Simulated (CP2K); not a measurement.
**Si2H4S (SMILES [SiH2]1[SiH2]S1): MNDOD**

What is the energy difference between two shapes of Si2H4S at MNDOD? 

Program for the calculation: CP2K 2026.2.

1 further run of the same task is left out (set aside as unsound or not needed).

## Step 1: The structure to begin with

Si2H4S has 7 atoms, charge 0, and is taken as a singlet. As SMILES, `[SiH2]1[SiH2]S1`. Geometry: relaxed at GFN2-xTB.

Bond lengths: Si1–Si2 2.275 Å, Si1–S3 2.191 Å, Si2–S3 2.192 Å, Si1–H4 1.454 Å, Si1–H5 1.454 Å, Si2–H6 1.455 Å, Si2–H7 1.454 Å. Some angles: Si1–Si2–S3 58.7°, Si2–Si1–S3 58.7°, Si1–S3–Si2 62.5°, Si1–Si2–H6 123.1°, Si1–Si2–H7 123.1°, S3–Si2–H6 111.5°, S3–Si2–H7 111.5°, Si2–Si1–H4 123.0°, Si2–Si1–H5 123.1°, S3–Si1–H4 111.6°.

## Step 2: Energy and gradient at MNDOD

File mol.inp:

```
&FORCE_EVAL
  METHOD Quickstep
  &DFT
    &QS
      METHOD MNDOD
      EPS_DEFAULT 1.0E-10
      &SE
        &COULOMB
          CUTOFF [angstrom] 50
          RC_RANGE [angstrom] 0
        &END COULOMB
        &EXCHANGE
          CUTOFF [angstrom] 50
          RC_RANGE [angstrom] 0
        &END EXCHANGE
      &END SE
    &END QS
    &POISSON
      PERIODIC NONE
      POISSON_SOLVER ANALYTIC
    &END POISSON
    &SCF
      SCF_GUESS ATOMIC
      EPS_SCF 1.0E-07
      MAX_SCF 30
      &OT
        MINIMIZER DIIS
        PRECONDITIONER FULL_ALL
      &END OT
      &OUTER_SCF
        EPS_SCF 1.0E-07
        MAX_SCF 8
      &END OUTER_SCF
    &END SCF
    &PRINT
      &MOMENTS
        PERIODIC F
        REFERENCE COM
        MAX_MOMENT 1
      &END MOMENTS
      &MO_CUBES
        NLUMO 3
        NHOMO -1
        WRITE_CUBE F
      &END MO_CUBES
      &HIRSHFELD OFF
      &END HIRSHFELD
    &END PRINT
  &END DFT
  &SUBSYS
    &CELL
      ABC 14.3 12.6 14.2
      PERIODIC NONE
    &END CELL
    &COORD
      Si     6.322840     6.484870     6.440265
      Si     8.058710     7.099430     7.776925
      S      7.733590     5.003160     7.224835
      H      4.976680     6.260240     6.943045
      H      6.374750     6.556740     4.988715
      H      7.923920     7.299520     9.211285
      H      9.323320     7.596840     7.258595
    &END COORD
  &END SUBSYS
  &PRINT
    &FORCES ON
    &END FORCES
  &END PRINT
&END FORCE_EVAL

&GLOBAL
  PROJECT mol
  RUN_TYPE ENERGY_FORCE
  PRINT_LEVEL MEDIUM
&END GLOBAL
```

Launch:

```console
OMP_NUM_THREADS=1 cp2k.psmp -i mol.inp > mol.out 2>&1
```

Standard output:

```text
CP2K| version string:                                       CP2K version 2026.2
[...]
 GLOBAL| Method name                                                        CP2K
[...]
 GLOBAL| Run type                                                   ENERGY_FORCE
[...]
                             - Atoms:                                          7
[...]
                             - Spherical basis functions:                     31
[...]
 Number of electrons:                                                         18
[...]
     1 OT DIIS     0.15E+00    0.0     0.18511649       -12.6743422538 -1.27E+01
[...]
    12 OT DIIS     0.15E+00    0.0     0.00000004       -15.3555801452 -8.63E-13
  *** SCF run converged in    12 steps ***
  Core-core repulsion energy [eV]:                            706.09100696112012
  Core Hamiltonian energy [eV]:                              -640.28771869806383
  Two-electron integral energy [eV]:                         -967.29974786645619
  Electronic energy [eV]:                                   -1123.93759263129186
  Total energy [eV]:                                         -417.84658567017181
  Atomic reference energy [eV]:                               418.24473193587170
  Heat of formation [kcal/mol]:                                 9.18147173171062
[...]
 SE_DIPOLE| Moment [Debye]          0.81208950      -2.66389129       0.17792064
 SE_DIPOLE| Derivative [a.u.]       0.00000000       0.00000000       0.00000000
 *** WARNING in qs_scf_post_se.F:140 :: Printing of MO cube files not ***
 *** implemented for Semi-Empirical method.                           ***
 ENERGY| Total FORCE_EVAL ( QS ) energy [hartree]            -15.355580145164044
 FORCES| Atomic forces [hartree/bohr]
 FORCES|   Atom     x               y               z               |f|
 FORCES|      1  1.36411378E-02 -2.08627103E-02  6.67646263E-03   2.58052024E-02
 FORCES|      2  5.69553803E-04 -2.57672968E-02 -3.48506171E-03   2.60081455E-02
 FORCES|      3 -8.79720777E-03  2.89034032E-02 -1.89768233E-03   3.02720792E-02
 FORCES|      4  1.28578748E-02  8.28649822E-03 -6.43179319E-03   1.65939435E-02
 FORCES|      5 -2.86971472E-03  4.96301121E-03  1.55248328E-02   1.65495370E-02
 FORCES|      6  1.57915801E-04  3.90567847E-03 -1.61656045E-02   1.66314771E-02
 FORCES|      7 -1.55595597E-02  5.71415968E-04  5.77884638E-03   1.66078740E-02
 FORCES| Sum     0.00000000E+00  4.61436445E-16 -2.42861287E-16
 FORCES| Total atomic force                                       5.21445296E-16
[...]
```

Run time: 0.63 s. Hardware: 1 thread of Arm Neoverse V1, shared host.

## Step 3: The distorted shape

File run.inp:

```
&GLOBAL
    PROJECT_NAME run
    RUN_TYPE ENERGY_FORCE
    PRINT_LEVEL MEDIUM
&END GLOBAL
&FORCE_EVAL
    METHOD QUICKSTEP
    &DFT
        &QS
            METHOD MNDOD
            EPS_DEFAULT 1.0E-10
            &SE
                &COULOMB
                    CUTOFF [angstrom] 50
                    RC_RANGE [angstrom] 0
                &END COULOMB
                &EXCHANGE
                    CUTOFF [angstrom] 50
                    RC_RANGE [angstrom] 0
                &END EXCHANGE
            &END SE
        &END QS
        &POISSON
            PERIODIC NONE
            POISSON_SOLVER ANALYTIC
        &END POISSON
        &SCF
            SCF_GUESS ATOMIC
            EPS_SCF 1.0E-07
            MAX_SCF 30
            &OT
                MINIMIZER DIIS
                PRECONDITIONER FULL_ALL
            &END OT
            &OUTER_SCF
                EPS_SCF 1.0E-07
                MAX_SCF 8
            &END OUTER_SCF
        &END SCF
        &PRINT
            &MOMENTS
                PERIODIC F
                REFERENCE COM
                MAX_MOMENT 1
            &END MOMENTS
            &MO_CUBES
                NLUMO 3
                NHOMO -1
                WRITE_CUBE F
            &END MO_CUBES
            &HIRSHFELD OFF
            &END HIRSHFELD
        &END PRINT
    &END DFT
    &SUBSYS
        &CELL
            ABC 14.5 12.8 14.3
            PERIODIC NONE
        &END CELL
        &COORD
            Si     6.484030     6.472999     6.491912
            Si     8.363468     7.268210     7.764580
            S      7.959418     4.999560     7.326971
            H      5.010944     6.417875     7.150134
            H      6.510800     6.751754     5.016613
            H      8.163929     7.414707     9.283388
            H      9.489056     7.800440     7.231510
        &END COORD
    &END SUBSYS
    &PRINT
        &FORCES ON
        &END FORCES
    &END PRINT
&END FORCE_EVAL
```

Launch:

```console
OMP_NUM_THREADS=1 cp2k.psmp -i run.inp > run.out 2>&1
```

Standard output:

```text
CP2K| version string:                                       CP2K version 2026.2
[...]
 GLOBAL| Method name                                                        CP2K
[...]
 GLOBAL| Run type                                                   ENERGY_FORCE
[...]
                             - Atoms:                                          7
[...]
                             - Spherical basis functions:                     31
[...]
 Number of electrons:                                                         18
[...]
     1 OT DIIS     0.15E+00    0.0     0.17755251       -12.7968841100 -1.28E+01
[...]
    11 OT DIIS     0.15E+00    0.0     0.00000008       -15.3159888856 -9.31E-13
  *** SCF run converged in    11 steps ***
  Core-core repulsion energy [eV]:                            679.60052720150395
  Core Hamiltonian energy [eV]:                              -637.36240975678083
  Two-electron integral energy [eV]:                         -918.01474030885709
  Electronic energy [eV]:                                   -1096.36977991120943
  Total energy [eV]:                                         -416.76925270970531
  Atomic reference energy [eV]:                               418.24473193587170
  Heat of formation [kcal/mol]:                                34.02536196580589
[...]
 SE_DIPOLE| Moment [Debye]          0.44267236      -2.75102766       0.60568076
 SE_DIPOLE| Derivative [a.u.]       0.00000000       0.00000000       0.00000000
 *** WARNING in qs_scf_post_se.F:140 :: Printing of MO cube files not ***
 *** implemented for Semi-Empirical method.                           ***
 ENERGY| Total FORCE_EVAL ( QS ) energy [hartree]            -15.315988885633292
 FORCES| Atomic forces [hartree/bohr]
 FORCES|   Atom     x               y               z               |f|
 FORCES|      1  1.61350852E-02 -8.53133720E-03  3.65664762E-02   4.08684704E-02
 FORCES|      2 -7.11049221E-02 -7.07464893E-02  1.96839312E-02   1.02217576E-01
 FORCES|      3 -2.05614922E-02  7.28046168E-02 -1.32035410E-02   7.67959679E-02
 FORCES|      4  5.22579728E-02  2.80643356E-03 -2.67937967E-02   5.87935314E-02
 FORCES|      5 -4.33582225E-03 -8.33377096E-03  3.07242711E-02   3.21283664E-02
 FORCES|      6  8.34245001E-03  2.31010775E-03 -4.07734799E-02   4.16822472E-02
 FORCES|      7  1.92667285E-02  9.69043938E-03 -6.20386103E-03   2.24410190E-02
 FORCES| Sum     4.44089210E-16 -3.78169718E-16 -2.42861287E-16
 FORCES| Total atomic force                                       6.31830014E-16
[...]
```

Run time: 0.63 s. Hardware: 1 thread of Arm Neoverse V1, shared host.

## Step 4: Outcome

At MNDOD:

| quantity | value |
| --- | --- |
| first shape: total energy | -15.35558 Eh |
| first shape: dipole moment | 2.79 D |
| first shape: heat of formation at this unrelaxed shape | 9.2 kcal/mol |
| first shape: largest force on an atom | 1.557 eV/Å |
| distorted shape: total energy | -15.31599 Eh |
| distorted shape: dipole moment | 2.85 D |
| distorted shape: heat of formation at this unrelaxed shape | 34.0 kcal/mol |
| distorted shape: largest force on an atom | 5.256 eV/Å |
| energy change with the atoms displaced | 1.077 eV |

With the atoms displaced the energy rises by 1.08 eV (25 kcal/mol). The first shape isn't relaxed at this level, so the change isn't measured from a minimum. The largest force (first shape) is 1.56 eV/Å: the shape isn't a stationary point for this species at this level.
